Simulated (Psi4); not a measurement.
C2H4Cl (SMILES [CH2-]CCl), charge -1, singlet, at the geometry of the source list (a gas-phase anion, which may not be bound at this level). Base run: CCSD(T)/def2-SVP run with Psi4 1.11.

Input for Psi4:
```
memory 2 GB

molecule mol {
-1 1
  C    -0.524401    0.298022    0.000000
  C     0.981426    0.138218    0.000000
  Cl   -1.347954   -1.289584    0.000000
  H    -0.869380    0.832035    0.885248
  H    -0.869380    0.832035   -0.885248
  H     1.314845   -0.405364    0.885398
  H     1.314845   -0.405364   -0.885398
}

set basis def2-svp
set reference rhf
set freeze_core true

energy('ccsd(t)')
print_variables()
```

The base run was repeated with changes; each row names its change, and settings that it needs were set with it.

```
change                ΔE vs base (kcal/mol)  MP2 correlation (Eh)  basis functions
--------------------  ---------------------  --------------------  ---------------
base                                  0.000              -0.42857               66
method = mp2                          31.91              -0.42837               66
method = mp3                          11.03              -0.42837               66
method = dlpno-mp2                    31.94              -0.42832               66
method = mp4                          0.488              -0.42857               66
method = fno-ccsd(t)                  0.000              -0.42857               66
method = qcisd(t)                    -0.205              -0.42857               66
method = ccsd                          8.11              -0.42857               66
```

A gas-phase anion may not be bound at this level; its values then depend on the basis.
